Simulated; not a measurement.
Born–Oppenheimer molecular dynamics of AlFH$_{3}$N (6 atoms, charge 0, multiplicity 1). It starts at the highest image of a converged band. Of that band: Neighbouring images differ by up to 1.3 eV, so the band resolves the path poorly. A vibrational analysis at the climbing image gives one clearly imaginary mode, 1197i cm⁻¹: a first-order saddle point.

All numbers below come from RKS PBE0-D4/6-31G* in the program.

| Quantity | Value |
| --- | --- |
| ensemble | NVE (velocity Verlet) |
| time step | 0.5 fs |
| steps asked | 200 |
| starting velocities drawn for | 300 K |
| seed | 6048 |

First frame:

```xyz
6
Properties=species:S:1:pos:R:3
Al -0.325 -0.341 0.498
H 1.288 -0.123 1.101
F 1.313 0.433 0.016
N -1.493 -0.056 -0.816
H -2.458 -0.360 -0.832
H -1.268 0.447 -1.667
```

**Question.** How far do the bonds stretch over the last three quarters of this one trajectory? (Pairs bonded in most of those frames.)

**Answer.** 
| bond | mean (Å) | spread (Å) | shortest | longest |
| --- | --- | --- | --- | --- |
| Al1–H2 | 1.806 | 0.202 | 1.41 | 2.12 |
| Al1–F3 | 1.689 | 0.092 | 1.54 | 1.81 |
| Al1–N4 | 1.783 | 0.064 | 1.69 | 1.88 |
| N4–H5 | 1.019 | 0.013 | 0.99 | 1.05 |
| N4–H6 | 1.026 | 0.014 | 1.00 | 1.06 |

Pairs bonded in part of these frames only: Al1–H2 62 %.

Mean temperature of the second half: 3251 K. The conserved energy stayed within 0.68 meV per atom of its start (net change -0.12 meV per atom), so the integration is sound. The kinetic energy rose, since the run started high on the potential surface and went downhill. A run of 0.1 ps of so small a system gives no equilibrium averages. The orbitals stay closed-shell, which can raise the energy where a bond breaks towards radicals; this wasn't checked here.

Time of the run: 4.7 min on 1 thread of Arm Neoverse V1, on a shared host, peak memory 0.1 GiB.
